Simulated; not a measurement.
## Energy of hypothetical β-Sn-type Sb (space group No. 141) less that of rhombohedral A7 Sb, by level of theory

No measured value is used here.

```json
[
 {"level (code)": "PBE", "value (meV/atom)": "___"},
 {"level (code)": "PBEsol", "value (meV/atom)": "96"},
 {"level (code)": "PBE-D3(BJ)", "value (meV/atom)": "92"}
]
```

Q: Some entries are withheld; supply them.

A: 
- PBE, value (meV/atom): 121

Each level is taken at its own relaxed cell. The program's density-functional and Hartree–Fock values are scalar-relativistic unless marked +SOC, with PAW data made under PBE.
